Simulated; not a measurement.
Results of PBE-D4 (plane waves, PAW) for HgO (Pnma, No. 62).

Settings: plane-wave cutoff 500 eV, 6×8×12 k mesh (along the axes of the cell as run), gaussian smearing 0.02 eV, scalar-relativistic PAW data made under PBE.

Cell (relaxed at this level):

Space group Pnma (No. 62); a = 6.668 Å, b = 5.631 Å, c = 3.636 Å, α = 90.00°, β = 90.00°, γ = 90.00°

```
atom  site  symmetry       x       y       z
----  ----  --------  ------  ------  ------
Hg      4c       .m.  0.3863  0.2500  0.2526
O       4c       .m.  0.1378  0.2500  0.9253
```

Q: Give the computed band gap.

A: 
- band gap: 1.28 eV (on the SCF k mesh)

Note: the volume lies 6 % above that of the published cell.

Spin–orbit coupling is not included.

Static lattice: no zero-point or thermal effects.

Computing time: around 6 core-minutes (rough).

The program is a quantum-chemistry and plane-wave code.
